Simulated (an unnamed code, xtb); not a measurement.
# Relative energy of two structures of FH2NaSi

Structure a: `F[SiH2][Na]`, a singlet. Structure b: a singlet given by its coordinates. Both are isolated molecules in the gas phase, relaxed with B3LYP-D4/def2-TZVP.

a (Å):

```xyz
5

F     0.6410   -0.9386   -1.1809
Na   -2.4236    0.3771    0.3742
Si    0.1969    0.5164   -0.5499
H     1.2836    0.8213    0.4452
H     0.5087    1.4938   -1.6508
```

b (Å):

```yaml
atoms:
  - { symbol: F, position_ang: [0.2719, -1.3055, 0.1512] }
  - { symbol: Na, position_ang: [0.2750, 0.1123, 1.9016] }
  - { symbol: Si, position_ang: [0.5693, 0.1554, -0.7398] }
  - { symbol: H, position_ang: [1.7729, -0.2304, -1.5609] }
  - { symbol: H, position_ang: [-0.4906, 0.0797, -1.8086] }
```

Close contacts (Å): F1–Na2 2.25, F1–Si3 1.74, Na2–Si3 2.66, Si3–H4 1.51, Si3–H5 1.51.

Problem. Estimate E(b) − E(a) at the level CCSD(T)/def2-TZVPP.

Solution. Calculated at CCSD(T)/def2-TZVPP: E(b) − E(a) = +0.055 eV, so structure a lies lower.

The same difference at several levels:

| level | geometry | E(b) − E(a) (eV) | departure from the last row (eV) | job, with rough time for the two |
| --- | --- | --- | --- | --- |
| B3LYP-D4/def2-TZVP | B3LYP-D4/def2-TZVP | +0.090 | +0.035 | optimisation, 28 s |
| HF/def2-TZVPP | B3LYP-D4/def2-TZVP | +0.122 | +0.068 | part of the CCSD(T) run |
| MP2/def2-TZVPP | B3LYP-D4/def2-TZVP | +0.060 | +0.006 | part of the CCSD(T) run |
| CCSD(T)/def2-TZVPP | B3LYP-D4/def2-TZVP | +0.055 |  | single point, 14 s |

The levels shown agree on the order. The largest departure from CCSD(T)/def2-TZVPP is that of HF/def2-TZVPP, 0.068 eV. Levels run at GFN2-xTB geometries aren't shown.

With harmonic frequencies from B3LYP-D4/def2-TZVP (ideal gas, rigid rotor, one conformer each, 298.15 K, 1 atm): on the last row, ΔE + ΔZPE = +0.040, ΔH = +0.041, ΔG = +0.054 eV.

The correlated steps freeze 7 core orbitals; the last core shell of Na is correlated, in a basis made for valence electrons. Programs: unnamed code; the last row on 2 threads of Arm Neoverse V2 on a shared host.

Hardware: 12 timed runs behind this (inputs of 5 atoms), on 2 threads of Arm Neoverse V2. The machines were shared, and the unnamed code was a development build.
